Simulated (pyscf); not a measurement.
## Multi-bond step: H₂Al–O–SiH₃ + H₂O → HO–SiH₂–OH + AlH₃

Gas phase, singlet surface, charge 0. Bonds broken: Si1–H4, O2–Al3, O9–H10. Bonds formed: Si1–O9, O2–H10, Al3–H4. Structures and frequencies: ωB97X-D3(BJ)/def2-SVP in PySCF. Correlated levels are frozen-core, on RHF or UHF. ΔMP2 is the change of the MP2 total energy from the triple- to the quadruple-zeta basis.

Transition state (Å):

```xyz
11

Si    -1.3077     0.5483     0.2063
O      0.2695    -0.0214     0.6342
Al     0.6628    -0.7892    -0.9785
H     -0.9784    -0.1785    -1.2987
H     -2.4963    -0.2988     0.4271
H     -1.4952     1.8737    -0.4333
H      1.6623     0.0628    -1.8647
H      0.5962    -2.3707    -0.9838
O     -1.0604     1.1441     1.9764
H     -0.0012     0.5672     1.6331
H     -1.0199     2.0947     2.1370
```

One imaginary mode, 1257i cm⁻¹; descent along it reached the two sides named, in the forms told below.

```
bond    change  reactant side (Å)  saddle  product side
------  ------  -----------------  ------  ------------
Si1–H4  breaks              1.618   1.703           2.7
O2–Al3  breaks              1.790   1.829         1.981
O9–H10  breaks              0.974   1.254           2.8
Si1–O9   forms              2.240   1.884         1.657
O2–H10   forms              2.043   1.191         0.967
Al3–H4   forms              1.927   1.780         1.614
```

Electronic energies relative to the separated reactants (kcal/mol):

| level | barrier | reaction energy | reverse barrier |
|---|---|---|---|
| ωB97X-D3(BJ)/def2-TZVP | 12.2 | +12.8 | -0.6 |
| PBE/def2-TZVP | 9.9 | +11.5 | -1.6 |
| r²SCAN/def2-TZVP | 10.4 | +12.3 | -1.9 |
| B3LYP-D3(BJ)/def2-TZVP | 16.5 | +12.9 | 3.6 |
| PBE0-D3(BJ)/def2-TZVP | 10.7 | +12.0 | -1.3 |
| M06-2X/def2-TZVP | 13.8 | +13.0 | 0.8 |
| ωB97M-D3(BJ)/def2-TZVP | 14.9 | +11.8 | 3.2 |
| HF/def2-TZVP | 36.1 | +12.5 | 23.6 |
| MP2/def2-QZVPP | 15.8 | +14.0 | 1.9 |
| CCSD/def2-TZVPP | 20.1 | +13.3 | 6.8 |
| CCSD(T)/def2-TZVPP | 17.0 | +13.2 | 3.8 |
| CCSD(T)/def2-TZVPP + ΔMP2(QZVPP) | 17.1 | +13.5 | 3.6 |

With CCSD(T)/def2-TZVPP + ΔMP2(QZVPP) energies and thermal terms (ideal gas, 1 atm, RRHO with modes under 100 cm⁻¹ raised to 100, one conformer, R ln 2 for the two mirror forms of HO–SiH₂–OH but not for those of the saddle; H₂Al–O–SiH₃ keeps a soft mode of 12i cm⁻¹), in kcal/mol:

| T (K) | ΔH‡ | ΔG‡ | ΔH | ΔG |
|---|---|---|---|---|
| 298 | 16.0 | 29.1 | +12.5 | +13.7 |
| 600 | 15.8 | 42.6 | +12.6 | +15.0 |
| 900 | 16.4 | 55.9 | +12.7 | +16.2 |
| 1200 | 17.2 | 68.9 | +12.9 | +17.3 |

On the reactant side the descent ends in an adduct with a Al–Si, Al–H contact, 1.5 kcal/mol under the separated species and 13.7 kcal/mol under the saddle at ωB97X-D3(BJ)/def2-TZVP. On the product side the descent ends in an adduct with a Al–O contact, 23.3 kcal/mol under the separated species and 22.7 kcal/mol under the saddle at ωB97X-D3(BJ)/def2-TZVP. At ωB97X-D3(BJ), PBE, r²SCAN, PBE0-D3(BJ) the saddle lies under the separated products, which points to a path from their complex (located at ωB97X-D3(BJ) alone), and parting the products costs more than the saddle. What is counted as formed (Al–H) is already present as a longer contact in the reactant adduct; forming that adduct is a step of its own. What is counted as broken (Al–O) persists as a longer contact in the product adduct; parting that adduct is a step of its own. This is the saddle that the search found; another between the same sides may lie lower. The CCSD(T) − MP2 part came from the unnamed code, without density fitting, on the same reference.
